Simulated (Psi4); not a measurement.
# MgNH2Cl (SMILES [NH2][Mg][Cl]): M06-2X/def2-QZVPPD (density fitting, sweep point 7)

Aim: the vertical singlet–triplet gap of MgNH2Cl at M06-2X/def2-QZVPPD (density fitting, sweep point 7), from 2 runs. 

The calculation is run with Psi4 1.11.

### Step 1. The structure to begin with

MgNH2Cl: 5 atoms, total charge 0, spin state singlet. As SMILES, `[NH2][Mg][Cl]`. The shape is that of a PBE0-D4/def2-TZVP optimisation.

Bond lengths: N1–Mg2 1.874 Å, Mg2–Cl3 2.184 Å, N1–H4 1.009 Å, N1–H5 1.009 Å. Angles: N1–Mg2–Cl3 180.0°, Mg2–N1–H4 126.3°, Mg2–N1–H5 126.3°, H4–N1–H5 107.3°.

### Step 2. The energy at M06-2X/def2-QZVPPD (density fitting, sweep point 7)

The input, job.py:

```python
import psi4

psi4.set_memory('1600 MB')
psi4.set_num_threads(1)
psi4.set_output_file('run.log', False)

m = psi4.geometry("""
0 1
N     -0.617700     0.544600    -0.444600
Mg     0.624500    -0.561800     0.418000
Cl     2.072300    -1.850800     1.423300
H     -0.787700     1.519100    -0.248100
H     -1.241500     0.275300    -1.190000
symmetry c1
""")

options = {'puream': True, 'scf_type': 'df', 'dft_radial_points': 99, 'dft_spherical_points': 590}
psi4.set_options(options)

e_tot = psi4.energy('m06-2x/def2-QZVPPD', molecule=m)
print('E =', round(e_tot, 9))
```

On the command line:

```console
$ python job.py
```

run.log:

```text
[...]
  Running in c1 symmetry.
[...]
  Nuclear repulsion =  105.039113346600317
[...]
  Multiplicity = 1
[...]
  Nalpha       = 19
  Nbeta        = 19
[...]
    Number of basis functions: 271
[...]
   @DF-RKS iter   1:  -715.98450947813785   -5.07641e-01   3.47070e-03 DIIS/ADIIS
[...]
   @DF-RKS iter   8:  -716.34015785580152   -1.94522e-07   6.11501e-07 DIIS
[...]
    Orbital Energies [Eh]
    ---------------------
    Doubly Occupied:
       1A   -102.604062     2A    -47.598094     3A    -14.695465
       4A     -9.760751     5A     -7.482996     6A     -7.481768
       7A     -7.481735     8A     -3.348084     9A     -2.042730
      10A     -2.041732    11A     -2.037660    12A     -0.895962
      13A     -0.866030    14A     -0.516330    15A     -0.432266
      16A     -0.395983    17A     -0.366621    18A     -0.366527
      19A     -0.299552
[...]
  @DF-RKS Final Energy:  -716.34015785580152
   => Energetics <=
    Nuclear Repulsion Energy =            105.0391133466003168
    One-Electron Energy =               -1201.0639769479016650
    Two-Electron Energy =                 404.6111864860677656
    DFT Exchange-Correlation Energy =     -24.9264807405678042
    Empirical Dispersion Energy =           0.0000000000000000
    VV10 Nonlocal Energy =                  0.0000000000000000
    Total Energy =                       -716.3401578558015217
[...]
 Multipole Moments:
 ------------------------------------------------------------------------------------
     Multipole            Electronic (a.u.)      Nuclear  (a.u.)        Total (a.u.)
 ------------------------------------------------------------------------------------
 L = 1.  Multiply by 2.5417464519 to convert [e a0] to [Debye]
 Dipole X            :          4.2118812           -4.7824906           -0.5706094
 Dipole Y            :         -3.7501892            4.2572598            0.5070706
 Dipole Z            :          2.9234043           -3.3187773           -0.3953729
 Magnitude           :                                                    0.8596718
[...]
```

Standard output:

```text
E = -716.340157856
```

Run time: 38 s. Hardware: 1 thread of Intel Xeon 6975P-C (Granite Rapids), shared host; peak memory 1.3 GiB.

### Step 3. The triplet, same level

The input, run.py:

```python
import psi4

psi4.set_memory('1600 MB')
psi4.set_num_threads(1)
psi4.core.set_output_file('psi4.out', False)

molecule = psi4.geometry("""
0 3
N     -0.617700     0.544600    -0.444600
Mg     0.624500    -0.561800     0.418000
Cl     2.072300    -1.850800     1.423300
H     -0.787700     1.519100    -0.248100
H     -1.241500     0.275300    -1.190000
symmetry c1
""")

psi4.set_options({
    'basis': 'def2-QZVPPD',
    'reference': 'uks',
    'puream': True,
    'scf_type': 'df',
    'dft_radial_points': 99,
    'dft_spherical_points': 590,
    'maxiter': 150,
})

E, wfn = psi4.energy('m06-2x', molecule=molecule, return_wfn=True)
print(f'm06-2x energy: {E:.10f} Eh')
for k, v in sorted(psi4.core.scalar_variables().items()):
    print(f'{k:45s} {v:18.10f}')
```

On the command line:

```console
$ python run.py
```

psi4.out:

```text
[...]
  Running in c1 symmetry.
[...]
  Nuclear repulsion =  105.039113346600317
[...]
  Multiplicity = 3
[...]
  Nalpha       = 20
  Nbeta        = 18
[...]
    Number of basis functions: 271
[...]
   @DF-UKS iter   1:  -715.70057840746722   -2.23710e-01   3.56708e-03 DIIS/ADIIS
[...]
   @DF-UKS iter  13:  -716.19371353198028   -5.18657e-07   5.86395e-07 DIIS
[...]
   @S^2 Observed:                2.004737792E+00
[...]
    Orbital Energies [Eh]
    ---------------------
    Alpha Occupied:
       1A   -102.571284     2A    -47.594353     3A    -14.880025
       4A     -9.728178     5A     -7.450822     6A     -7.449213
       7A     -7.449149     8A     -3.342003     9A     -2.034028
      10A     -2.032809    11A     -2.032579    12A     -1.084047
      13A     -0.836769    14A     -0.669445    15A     -0.579042
      16A     -0.511208    17A     -0.377924    18A     -0.335894
      19A     -0.335713    20A     -0.161743
    Alpha Virtual:
      21A     -0.016715    22A     -0.005214    23A      0.008720
      24A      0.034404    25A      0.054153    26A      0.057041
[...]
  @DF-UKS Final Energy:  -716.19371353198028
   => Energetics <=
    Nuclear Repulsion Energy =            105.0391133466003168
    One-Electron Energy =               -1200.1736243482232567
    Two-Electron Energy =                 403.8108087932682793
    DFT Exchange-Correlation Energy =     -24.8700113236255902
    Empirical Dispersion Energy =           0.0000000000000000
    VV10 Nonlocal Energy =                  0.0000000000000000
    Total Energy =                       -716.1937135319802792
[...]
 Multipole Moments:
 ------------------------------------------------------------------------------------
     Multipole            Electronic (a.u.)      Nuclear  (a.u.)        Total (a.u.)
 ------------------------------------------------------------------------------------
 L = 1.  Multiply by 2.5417464519 to convert [e a0] to [Debye]
 Dipole X            :          2.8485102           -4.7824906           -1.9339804
 Dipole Y            :         -2.5348627            4.2572598            1.7223971
 Dipole Z            :          1.9759465           -3.3187773           -1.3428308
 Magnitude           :                                                    2.9172121
[...]
```

The script printed:

```text
m06-2x energy: -716.1937135320 Eh
CURRENT ENERGY                                   -716.1937135320
CURRENT REFERENCE ENERGY                         -716.1937135320
DD SOLVATION ENERGY                                 0.0000000000
DFT FUNCTIONAL TOTAL ENERGY                      -716.1937135320
DFT TOTAL ENERGY                                 -716.1937135320
DFT VV10 ENERGY                                     0.0000000000
DFT XC ENERGY                                     -24.8700113236
GRID ELECTRONS ALPHA                               20.0000000361
GRID ELECTRONS BETA                                17.9999998866
GRID ELECTRONS TOTAL                               37.9999999227
NUCLEAR REPULSION ENERGY                          105.0391133466
ONE-ELECTRON ENERGY                             -1200.1736243482
PCM POLARIZATION ENERGY                             0.0000000000
PE ENERGY                                           0.0000000000
SCF ITERATION ENERGY                             -716.1937135320
SCF ITERATIONS                                     13.0000000000
SCF TOTAL ENERGY                                 -716.1937135320
TWO-ELECTRON ENERGY                               403.8108087933
XC GRID RADIAL POINTS                              99.0000000000
XC GRID SPHERICAL POINTS                          590.0000000000
XC GRID TOTAL POINTS                           280852.0000000000
```

Run time: 1.9 min. Hardware: 1 thread of Intel Xeon 6975P-C (Granite Rapids), shared host; peak memory 1.3 GiB.

### Step 4. Outcome

At M06-2X/def2-QZVPPD (density fitting, sweep point 7):

| quantity | value |
| --- | --- |
| singlet: total energy | -716.34016 Eh |
| singlet: dipole moment | 2.19 D |
| singlet: HOMO energy | -8.15 eV |
| singlet: LUMO energy | -0.96 eV |
| singlet: HOMO–LUMO gap | 7.20 eV |
| triplet: total energy | -716.19371 Eh |
| triplet: dipole moment | 7.41 D |
| triplet: HOMO energy (highest over α and β) | -4.40 eV |
| triplet: ⟨S²⟩ | 2.005 |
| vertical energy of the triplet above the singlet | 3.985 eV |

What this shows: At this shape the triplet lies 3.98 eV (384 kJ/mol) above the singlet.
